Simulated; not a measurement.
The same path of C₃H₄ClFO (10 atoms, charge 0, multiplicity 1) was run twice with different band settings. Lost on the way: C5–H9. Made: O6–H9.

Method: UKS r2SCAN-D4/STO-3G.

Relaxed end points:

```xyz
10
Properties=species:S:1:pos:R:3
F -0.694 -1.755 1.242
C 0.103 -0.814 0.661
Cl 1.915 -1.494 0.736
C -0.227 -0.234 -0.769
C -0.104 1.152 -0.066
O -0.003 0.505 1.295
H 0.513 -0.460 -1.551
H -1.248 -0.481 -1.102
H -0.990 1.816 -0.125
H 0.818 1.715 -0.318
```

```xyz
10
Properties=species:S:1:pos:R:3
F -1.019 -1.198 1.153
C 0.053 -0.641 0.518
Cl 1.643 -1.539 1.035
C -0.127 -0.244 -0.972
C -0.401 1.304 -0.550
O 0.179 0.815 0.998
H 0.770 -0.479 -1.570
H -0.998 -0.770 -1.401
H -0.613 0.926 1.645
H 0.595 1.775 -0.853
```

Common settings: climbing image yes; spring 5.0 eV/Å²; optimiser quadratic models (default); start path through a guess of the saddle point; force threshold 0.05 eV/Å; end points relaxed.

| run | movable images | iteration limit |
| --- | --- | --- |
| 1 | 5 | 58 |
| 2 | 2 | 60 |

Problem. What does each run give, and how far can it be trusted?

Solution. Run 1: converged after 11 iterations, highest image 4.542 eV above the first end. Neighbouring images differ by up to 2.5 eV, so the band resolves the path poorly. A vibrational analysis at the climbing image gives one clearly imaginary mode, 1079i cm⁻¹: a first-order saddle point.
Run 2: converged after 16 iterations, highest image 4.543 eV above the first end. Neighbouring images differ by up to 4.1 eV, so the band resolves the path poorly. Another band between the same ends (5 images) ends at a top of the same energy, where a vibrational analysis finds 1 clearly imaginary mode. So few images can step over the top or miss a turn of the path.
The orbitals stay closed-shell, which can raise the energy where a bond breaks towards radicals; this wasn't checked here. Limits of this set-up: minimal basis.

Wall-clock times: r2SCAN-D4/STO-3G relaxation (2 runs, 10 atoms), 37 to 53 s each; r2SCAN-D4/STO-3G vibrational analysis, 1.9 min; r2SCAN-D4/STO-3G path search (2 runs, 10 atoms), 1.9 to 3.2 min each. They ran on one thread (processor not recorded). Launch command: `dft run input.yaml --threads 1 --pin off --max-ram 2048MiB --backend cpu --events-out ev --progress --plain --runs-dir out`. Each time covers all that its run computed. The program was a development build.
